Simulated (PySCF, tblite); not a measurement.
# C3H7N: protonation, NMR shifts, part 2 of 2

tblite 0.8.0 and PySCF 2.14.0. Atoms count from 0. Earlier steps stand in the parts before.

## 11. Single point (C₃H₈N+): wB97X-D3(BJ)/def2-TZVP

Geometry: PBE0-D3(BJ)/def2-SVP.

The job: settings as JSON, then the geometry in Å.

```
{"job": {"kind": "sp", "xc": "wB97X", "basis": "def2-TZVP", "d3": "d3bj", "grid": 2}, "charge": 1, "multiplicity": 1}
C     -0.095086     0.923807    -0.343217
C      1.002230    -0.090496     0.004408
N     -0.046342    -1.180887     0.132267
C     -1.130227    -0.118568     0.098936
H     -0.082307     1.861235     0.225425
H     -0.145547     1.159949    -1.414326
H      1.763381    -0.328922    -0.748855
H      1.481672     0.064156     0.979493
H     -0.001274    -1.772199     0.970399
H     -1.525565     0.024642     1.112732
H     -1.948398    -0.377902    -0.584373
H     -0.074125    -1.808313    -0.679477
```

Standard output:

```text
coarse grid: 9280 points
cycle   1  E = -173.7351070110  dE =  8.900e-01  |g| = 3.822e-01  |ddm| = 2.246e+00
cycle   2  E = -173.7601946240  dE = -2.509e-02  |g| = 3.146e-01  |ddm| = 6.055e-01
cycle   3  E = -173.7795942009  dE = -1.940e-02  |g| = 3.893e-02  |ddm| = 1.624e-01
cycle   4  E = -173.7798981738  dE = -3.040e-04  |g| = 1.506e-02  |ddm| = 7.024e-02
cycle   5  E = -173.7799465876  dE = -4.841e-05  |g| = 4.013e-03  |ddm| = 1.813e-02
cycle   6  E = -173.7799502250  dE = -3.637e-06  |g| = 3.685e-04  |ddm| = 6.506e-03
final grid: 87592 points
cycle   7  E = -173.7654548968  dE = -4.255e-05  |g| = 2.707e-03  |ddm| = 2.928e-02
cycle   8  E = -173.7654560688  dE = -1.172e-06  |g| = 1.675e-03  |ddm| = 3.322e-03
cycle   9  E = -173.7654566909  dE = -6.221e-07  |g| = 2.574e-04  |ddm| = 1.128e-03
cycle  10  E = -173.7654567111  dE = -2.022e-08  |g| = 4.103e-05  |ddm| = 3.508e-04
cycle  11  E = -173.7654567118  dE = -7.236e-10  |g| = 8.812e-06  |ddm| = 8.160e-05
converged SCF energy = -173.7654567118
```

It took 6.1 s on 1 thread of Arm Neoverse V1, shared host; peak memory 0.6 GiB.

## 12. Single point (C3H7N): wB97X-D3(BJ)/def2-TZVP in dimethylsulfoxide

Geometry: PBE0-D3(BJ)/def2-SVP.

The job: settings as JSON, then the geometry in Å.

```
{"job": {"kind": "sp", "xc": "wB97X", "basis": "def2-TZVP", "d3": "d3bj", "grid": 2, "solvent": "dimethylsulfoxide"}, "charge": 0, "multiplicity": 1}
C     -0.061553     0.904133    -0.371421
C      1.052104    -0.058297     0.076626
N      0.097321    -1.161097    -0.042997
C     -1.029511    -0.228854     0.011587
H     -0.156666     1.860895     0.159803
H     -0.042713     1.089076    -1.454700
H      1.949891    -0.140100    -0.560226
H      1.384310     0.155919     1.112899
H      0.134106    -1.882755     0.672467
H     -1.455917    -0.076984     1.024103
H     -1.860619    -0.452620    -0.679421
```

Standard output:

```text
final grid: 82224 points
cycle   1  E = -173.3951436374  dE = -5.810e-04  |g| = 1.461e-02  |ddm| = 1.669e-01
cycle   2  E = -173.3952059797  dE = -6.234e-05  |g| = 1.077e-02  |ddm| = 6.462e-02
cycle   3  E = -173.3952313430  dE = -2.536e-05  |g| = 2.664e-03  |ddm| = 1.354e-02
cycle   4  E = -173.3952356201  dE = -4.277e-06  |g| = 8.123e-04  |ddm| = 1.913e-02
cycle   5  E = -173.3952360818  dE = -4.618e-07  |g| = 2.362e-04  |ddm| = 7.394e-03
cycle   6  E = -173.3952361057  dE = -2.387e-08  |g| = 7.887e-05  |ddm| = 1.004e-03
cycle   7  E = -173.3952361107  dE = -5.025e-09  |g| = 1.239e-05  |ddm| = 6.908e-04
converged SCF energy = -173.3952361107
```

It took 5.8 s on 1 thread of Arm Neoverse V1, shared host; peak memory 0.65 GiB.

## 13. Single point (C3H8N+): wB97X-D3(BJ)/def2-TZVP in dimethylsulfoxide

Geometry: PBE0-D3(BJ)/def2-SVP.

The job: settings as JSON, then the geometry in Å.

```
{"job": {"kind": "sp", "xc": "wB97X", "basis": "def2-TZVP", "d3": "d3bj", "grid": 2, "solvent": "dimethylsulfoxide"}, "charge": 1, "multiplicity": 1}
C     -0.095086     0.923807    -0.343217
C      1.002230    -0.090496     0.004408
N     -0.046342    -1.180887     0.132267
C     -1.130227    -0.118568     0.098936
H     -0.082307     1.861235     0.225425
H     -0.145547     1.159949    -1.414326
H      1.763381    -0.328922    -0.748855
H      1.481672     0.064156     0.979493
H     -0.001274    -1.772199     0.970399
H     -1.525565     0.024642     1.112732
H     -1.948398    -0.377902    -0.584373
H     -0.074125    -1.808313    -0.679477
```

Standard output:

```text
final grid: 87592 points
cycle   1  E = -173.8678337903  dE = -1.435e-03  |g| = 1.898e-02  |ddm| = 2.067e-01
cycle   2  E = -173.8679437688  dE = -1.100e-04  |g| = 1.391e-02  |ddm| = 5.686e-02
cycle   3  E = -173.8679841084  dE = -4.034e-05  |g| = 3.226e-03  |ddm| = 1.275e-02
cycle   4  E = -173.8679893044  dE = -5.196e-06  |g| = 8.026e-04  |ddm| = 1.293e-02
cycle   5  E = -173.8679895064  dE = -2.020e-07  |g| = 2.604e-04  |ddm| = 1.711e-03
cycle   6  E = -173.8679895247  dE = -1.828e-08  |g| = 3.048e-05  |ddm| = 3.692e-04
cycle   7  E = -173.8679895253  dE = -6.246e-10  |g| = 5.422e-06  |ddm| = 1.606e-04
converged SCF energy = -173.8679895253
```

It took 6.7 s on 1 thread of Arm Neoverse V1, shared host; peak memory 0.68 GiB.

## 14. Protonation: wB97X-D3(BJ)/def2-TZVP

This step combines the energies above: geometries from PBE0-D3(BJ)/def2-SVP, zero-point and thermal terms from PBE0-D3(BJ)/def2-SVP.

The job: settings as JSON, then the geometry in Å.

```
{"job": {"kind": "pa", "geom": {"xc": "PBE0", "basis": "def2-SVP", "d3": "d3bj", "grid": 1}, "hess": 1, "level": {"xc": "wB97X", "basis": "def2-TZVP", "d3": "d3bj", "solvents": ["dimethylsulfoxide"]}}, "charge": 0, "multiplicity": 1}
C     -0.061553     0.904133    -0.371421
C      1.052104    -0.058297     0.076626
N      0.097321    -1.161097    -0.042997
C     -1.029511    -0.228854     0.011587
H     -0.156666     1.860895     0.159803
H     -0.042713     1.089076    -1.454700
H      1.949891    -0.140100    -0.560226
H      1.384310     0.155919     1.112899
H      0.134106    -1.882755     0.672467
H     -1.455917    -0.076984     1.024103
H     -1.860619    -0.452620    -0.679421
```

Output (the driver's rows laid out field by field):

```text
protonation site by site, wB97X-D3(BJ)/def2-TZVP // PBE0-D3(BJ)/def2-SVP

row 1
  formula                 C3H8N
  charge                  1
  multiplicity            1
  smiles                  C1C[NH2+]C1
  kept                    yes
  pieces                  1
  point_group             Cs
  atom                    2
  element                 N
  electronic              985.45
  enthalpy                952.02
  free_energy             921.27
  solution                dimethylsulfoxide 1177.04
  share_gas               1.0
  share_solution          dimethylsulfoxide 1.0
```

Run time: 4.8 min. Hardware: 1 thread of Arm Neoverse V1, shared host; peak memory 0.68 GiB.

Energy given off on adding a proton (kJ/mol, gas phase, 298 K for the thermal columns):

| site | product | electronic | enthalpy | free energy |
| --- | --- | --- | --- | --- |
| N2 | C1C[NH2+]C1 | 985.5 | 952.0 | 921.3 |

Free energies in a continuum (kJ/mol, same sign; the bare proton is left unsolvated, so these are no solution acidities or basicities): dimethylsulfoxide: N2 1177.0.

## 15. NMR shifts: GIAO PBE0/pcSseg-1

The job, as its differences from that of step 14:

```diff
@@ -1,2 +1,2 @@
-{"job": {"kind": "pa", "geom": {"xc": "PBE0", "basis": "def2-SVP", "d3": "d3bj", "grid": 1}, "hess": 1, "level": {"xc": "wB97X", "basis": "def2-TZVP", "d3": "d3bj", "solvents": ["dimethylsulfoxide"]}}, "charge": 0, "multiplicity": 1}
+{"job": {"kind": "nmr", "xc": "PBE0", "basis": "pcSseg-1", "pop": false}, "charge": 0, "multiplicity": 1}
 C     -0.061553     0.904133    -0.371421
```

Method: GIAO PBE0/pcSseg-1 NMR shielding, non-relativistic, gas phase.

Standard output:

```text
coarse grid: 8664 points
cycle   1  E = -172.9601268634  dE =  4.023e-01  |g| = 3.124e-01  |ddm| = 2.767e+00
cycle   2  E = -172.9522019718  dE =  7.925e-03  |g| = 3.786e-01  |ddm| = 6.463e-01
cycle   3  E = -172.9852209206  dE = -3.302e-02  |g| = 4.000e-02  |ddm| = 3.499e-01
cycle   4  E = -172.9854852286  dE = -2.643e-04  |g| = 1.377e-02  |ddm| = 3.204e-02
cycle   5  E = -172.9855201794  dE = -3.495e-05  |g| = 5.583e-03  |ddm| = 1.338e-02
cycle   6  E = -172.9855268173  dE = -6.638e-06  |g| = 4.330e-04  |ddm| = 4.249e-03
final grid: 82224 points
cycle   7  E = -173.0085404948  dE = -1.839e-05  |g| = 7.348e-03  |ddm| = 2.017e-02
cycle   8  E = -173.0085332781  dE =  7.217e-06  |g| = 9.280e-03  |ddm| = 1.380e-02
cycle   9  E = -173.0085541452  dE = -2.087e-05  |g| = 4.051e-04  |ddm| = 7.639e-03
cycle  10  E = -173.0085541716  dE = -2.636e-08  |g| = 1.962e-04  |ddm| = 3.689e-04
cycle  11  E = -173.0085541792  dE = -7.583e-09  |g| = 2.558e-05  |ddm| = 1.478e-04
cycle  12  E = -173.0085541793  dE = -1.392e-10  |g| = 2.073e-06  |ddm| = 2.865e-05
converged SCF energy = -173.0085541793

GIAO shielding tensors (ppm)
atom      isotropic    diamagn.    paramagn.     s11        s22        s33       span
  0 C      160.999     248.601     -87.603    145.843    161.468    175.685     29.843
  1 C      133.828     245.886    -112.057    107.926    127.716    165.843     57.917
  2 N      228.481     318.345     -89.864    176.693    241.128    267.623     90.930
  3 C      133.833     245.881    -112.048    107.938    127.721    165.839     57.900
  4 H       29.577      29.461       0.116     25.685     27.759     35.288      9.603
  5 H       28.862      29.555      -0.694     26.124     26.938     33.524      7.400
  6 H       27.955      28.757      -0.802     24.702     25.276     33.889      9.186
  7 H       27.609      29.673      -2.064     24.926     26.263     31.638      6.712
  8 H       31.275      31.962      -0.688     24.318     28.536     40.970     16.652
  9 H       27.609      29.674      -2.064     24.926     26.264     31.638      6.712
 10 H       27.955      28.759      -0.804     24.699     25.276     33.888      9.189
```

Run time: 5 s. Hardware: 1 thread of Arm Neoverse V1, shared host; peak memory 0.52 GiB.

The references, computed at this level on geometries of the same kind, shield at (ppm): 1H TMS 31.27, 13C TMS 184.4, 15N NH3 265.7. Their shielding less the atom's gives the shift. The references are single molecules in the gas phase, so shifts against H2O, NH3, PH3, H3PO4 or CFCl3 are not on the usual liquid scales and can be off by tens of ppm. Atoms listed in one row are averaged.

| atoms | environment | σ (ppm) | δ (ppm) | δ scaled to CDCl3 |
| --- | --- | --- | --- | --- |
| C1, C3 | sp3 CH2 bonded to N | 133.8 | 50.6 | 48.6 |
| C0 | sp3 CH2 in a ring | 161.0 | 23.4 | 22.2 |
| H6, H7, H9, H10 | hydrogen on an sp3 CH2 bonded to N | 27.78 | 3.48 | 3.52 |
| H4, H5 | hydrogen on an sp3 CH2 in a ring | 29.22 | 2.05 | 2.16 |
| H8 | hydrogen on an amine nitrogen | 31.27 | -0.01 | – |
| N2 | amine nitrogen | 228.5 | 37.2 | – |

The scaled column applies a straight-line fit of computed shieldings to shifts measured in CDCl3 (root-mean-square error 0.21 ppm for H, 2.0 ppm for C).

Ring of atoms C0, C1, N2, C3: NICS(0) -1.9, NICS(1) 0.0, NICS(1)zz 2.4 ppm (means of both faces).

## 16. NMR shifts (C3H8N+): GIAO PBE0/pcSseg-1

The job: settings as JSON, then the geometry in Å.

```
{"job": {"kind": "nmr", "xc": "PBE0", "basis": "pcSseg-1", "pop": false}, "charge": 1, "multiplicity": 1}
C     -0.095086     0.923807    -0.343217
C      1.002230    -0.090496     0.004408
N     -0.046342    -1.180887     0.132267
C     -1.130227    -0.118568     0.098936
H     -0.082307     1.861235     0.225425
H     -0.145547     1.159949    -1.414326
H      1.763381    -0.328922    -0.748855
H      1.481672     0.064156     0.979493
H     -0.001274    -1.772199     0.970399
H     -1.525565     0.024642     1.112732
H     -1.948398    -0.377902    -0.584373
H     -0.074125    -1.808313    -0.679477
```

Method: GIAO PBE0/pcSseg-1 NMR shielding, non-relativistic, gas phase.

Standard output:

```text
coarse grid: 9280 points
cycle   1  E = -173.3322686029  dE =  6.449e-01  |g| = 2.902e-01  |ddm| = 2.812e+00
cycle   2  E = -173.3305833383  dE =  1.685e-03  |g| = 3.448e-01  |ddm| = 6.077e-01
cycle   3  E = -173.3559433190  dE = -2.536e-02  |g| = 3.959e-02  |ddm| = 2.301e-01
cycle   4  E = -173.3561959207  dE = -2.526e-04  |g| = 1.445e-02  |ddm| = 3.285e-02
cycle   5  E = -173.3562372377  dE = -4.132e-05  |g| = 4.598e-03  |ddm| = 1.175e-02
cycle   6  E = -173.3562421223  dE = -4.885e-06  |g| = 2.765e-04  |ddm| = 3.433e-03
final grid: 87592 points
cycle   7  E = -173.3781362509  dE = -2.639e-05  |g| = 7.221e-03  |ddm| = 2.116e-02
cycle   8  E = -173.3781323814  dE =  3.869e-06  |g| = 8.399e-03  |ddm| = 1.092e-02
cycle   9  E = -173.3781493669  dE = -1.699e-05  |g| = 3.761e-04  |ddm| = 5.809e-03
cycle  10  E = -173.3781493896  dE = -2.274e-08  |g| = 1.693e-04  |ddm| = 3.343e-04
cycle  11  E = -173.3781493950  dE = -5.401e-09  |g| = 3.727e-05  |ddm| = 1.053e-04
cycle  12  E = -173.3781493953  dE = -2.818e-10  |g| = 1.482e-06  |ddm| = 2.343e-05
converged SCF energy = -173.3781493953

GIAO shielding tensors (ppm)
atom      isotropic    diamagn.    paramagn.     s11        s22        s33       span
  0 C      163.505     249.312     -85.807    144.129    163.075    183.312     39.183
  1 C      129.797     248.347    -118.550     89.575    124.487    175.329     85.754
  2 N      208.745     323.300    -114.556    193.417    208.544    224.273     30.856
  3 C      129.824     248.360    -118.537     89.610    124.518    175.342     85.732
  4 H       28.324      28.099       0.225     24.301     26.079     34.593     10.291
  5 H       27.866      28.734      -0.868     25.000     25.786     32.811      7.811
  6 H       26.813      28.127      -1.315     23.508     24.524     32.407      8.899
  7 H       26.434      28.633      -2.199     23.393     25.072     30.836      7.443
  8 H       26.896      29.084      -2.188     21.235     22.720     36.732     15.497
  9 H       26.434      28.438      -2.004     23.393     25.073     30.837      7.444
 10 H       26.814      27.892      -1.078     23.508     24.525     32.409      8.901
 11 H       26.578      29.551      -2.973     22.011     22.572     35.152     13.141
```

It took 5.6 s on 1 thread of Arm Neoverse V1, shared host; peak memory 0.53 GiB.

The references, computed at this level on geometries of the same kind, shield at (ppm): 1H TMS 31.27, 13C TMS 184.4, 15N NH3 265.7. Their shielding less the atom's gives the shift. The references are single molecules in the gas phase, so shifts against H2O, NH3, PH3, H3PO4 or CFCl3 are not on the usual liquid scales and can be off by tens of ppm. Atoms listed in one row are averaged.

| atoms | environment | σ (ppm) | δ (ppm) |
| --- | --- | --- | --- |
| C1, C3 | carbon bonded to C, N, 2 H | 129.8 | 54.6 |
| C0 | carbon bonded to 2 C, 2 H | 163.5 | 20.9 |
| H6, H7, H9, H10 | hydrogen on a carbon bonded to C, N | 26.62 | 4.64 |
| H8, H11 | hydrogen on a nitrogen bonded to 2 C | 26.74 | 4.53 |
| H4, H5 | hydrogen on a carbon bonded to 2 C | 28.10 | 3.17 |
| N2 | nitrogen bonded to 2 C, 2 H | 208.7 | 56.9 |

Ring of atoms C0, C1, N2, C3: NICS(0) -0.6, NICS(1) 0.3, NICS(1)zz 3.6 ppm (means of both faces).

## 17. Spectra of the species

The job: settings as JSON, then the geometry in Å.

```
{"job": {"kind": "pa", "geom": {"xc": "PBE0", "basis": "def2-SVP", "d3": "d3bj", "grid": 1}, "hess": 1, "level": {"xc": "wB97X", "basis": "def2-TZVP", "d3": "d3bj", "solvents": ["dimethylsulfoxide"]}, "spectra": true}, "charge": 0, "multiplicity": 1}
C     -0.061553     0.904133    -0.371421
C      1.052104    -0.058297     0.076626
N      0.097321    -1.161097    -0.042997
C     -1.029511    -0.228854     0.011587
H     -0.156666     1.860895     0.159803
H     -0.042713     1.089076    -1.454700
H      1.949891    -0.140100    -0.560226
H      1.384310     0.155919     1.112899
H      0.134106    -1.882755     0.672467
H     -1.455917    -0.076984     1.024103
H     -1.860619    -0.452620    -0.679421
```

Standard output:

```text
nmr C1CNC1 +0: GIAO PBE0/pcSseg-1 NMR shielding, non-relativistic, gas phase
nmr C1C[NH2+]C1 +1: GIAO PBE0/pcSseg-1 NMR shielding, non-relativistic, gas phase
```

It took 11 s on 1 thread of Arm Neoverse V1, shared host; peak memory 0.53 GiB.

This step only lists the spectra that were run on the species above.

## 18. Outcome

What follows sums up all 2 parts.

| quantity | value |
| --- | --- |
| strongest single infrared mode (GFN2-xTB) | 2893 cm⁻¹, 121 km/mol |
| zero-point energy (GFN2-xTB) | 61.2 kcal/mol |
| point group | Cs |
| rotational constants (main isotopes) | 11.59, 11.54, 6.69 GHz |
| surface potential, least and greatest | -1.70 V and 1.26 V |
| proton affinity (−ΔH), N2 (wB97X-D3(BJ)/def2-TZVP) | 952.0 kJ/mol |
| 13C shifts against TMS (PBE0/pcSseg-1, means over atoms taken as alike) | 50.6, 23.4 ppm |
| 1H shifts against TMS (PBE0/pcSseg-1, means over atoms taken as alike) | 3.48, 2.05, -0.01 ppm |
| 15N shifts against NH3 (PBE0/pcSseg-1) | 37.2 ppm |

**Reading.** No mode is imaginary among the 27: a minimum at this level. GFN2-xTB is a fitted tight-binding method: band positions and strengths are rough. Its intensities can rank the bands wrongly. The optimisation took 3 steps and gained 0.034 eV; among the close pairs (by a distance rule), C0–H5 changed most, from 1.086 to 1.099 Å (PBE0/def2-SVP). The proton affinity (−ΔH) at N2 is 952.0 kJ/mol at wB97X-D3(BJ)/def2-TZVP; zero-point and thermal terms move it by -33.5 kJ/mol from the electronic value. C1, C3 (mean) (sp3 CH2 bonded to N) lies farthest downfield among carbon, at 50.6 ppm; deshielded by the electronegative neighbour. H6, H7, H9, H10 (mean) (hydrogen on an sp3 CH2 bonded to N) lies farthest downfield among hydrogen, at 3.48 ppm; its carbon carries N, an electronegative neighbour. At PBE0/pcSseg-1: Shielding is most anisotropic at N2 (span 91 ppm, paramagnetic term -90 ppm).
